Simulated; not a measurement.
Program: an electronic-structure code.

input.yaml

```yaml
crystal:
  periodic: [false, false, false]
  atoms:
    - { symbol: Si, position_ang: [0.372209, 0.038897, 0.188854] }
    - { symbol: C, position_ang: [0.485683, -0.02104, 2.076304] }
    - { symbol: H, position_ang: [-0.51425, 0.07105, 2.532582] }
    - { symbol: H, position_ang: [0.930445, -0.972739, 2.412845] }
    - { symbol: H, position_ang: [1.112201, 0.803064, 2.457641] }
    - { symbol: H, position_ang: [1.739864, -0.083335, -0.422099] }
    - { symbol: H, position_ang: [-0.225936, 1.333678, -0.282109] }
    - { symbol: H, position_ang: [-0.467294, -1.087328, -0.343742] }
    - { symbol: "N", position_ang: [-3.2054, 0.397521, 1.02515] }
    - { symbol: H, position_ang: [-2.910272, -0.179729, 0.228347] }
    - { symbol: H, position_ang: [-2.686894, 1.279169, 0.931524] }
    - { symbol: H, position_ang: [-2.824255, -0.065709, 1.858605] }
basis:
  gaussian: { orbitals: "6-31G*" }
hamiltonian:
  xc: pbe
  dispersion: d4
neb:
  order_check: false
  images: 9
  f_tol: 0.03
  max_iterations: 3
  final_atoms:
    - { symbol: Si, position_ang: [0.372209, 0.038897, 0.188854] }
    - { symbol: C, position_ang: [0.485683, -0.02104, 2.076304] }
    - { symbol: H, position_ang: [-0.51425, 0.07105, 2.532582] }
    - { symbol: H, position_ang: [0.930445, -0.972739, 2.412845] }
    - { symbol: H, position_ang: [1.112201, 0.803064, 2.457641] }
    - { symbol: H, position_ang: [1.739864, -0.083335, -0.422099] }
    - { symbol: H, position_ang: [-0.225936, 1.333678, -0.282109] }
    - { symbol: H, position_ang: [-0.467294, -1.087328, -0.343742] }
    - { symbol: "N", position_ang: [-3.2054, 0.397521, 1.02515] }
    - { symbol: H, position_ang: [-2.910272, -0.179729, 0.228347] }
    - { symbol: H, position_ang: [-2.686894, 1.279169, 0.931524] }
    - { symbol: H, position_ang: [-2.824255, -0.065709, 1.858605] }
  initial_path: idpp
```

Command:

```bash
$ dft run input.yaml --threads 1 --pin off --max-ram 2048MiB --backend cpu --events-out ev --progress --plain --runs-dir out
```

Q: Does this input run?

A: The input was rejected before any iteration.

```
Error: invalid value for `neb.final_atoms`: is identical to crystal.atoms — the two endpoints must differ for a path to exist
```

Timing: the PBE-D4/6-31G* path search behind this (12 atoms in its input) lasted 0.03 s of wall time on one thread of Intel Xeon at 2.6 GHz (Ice Lake). The host was shared with other jobs. The program was a development build.
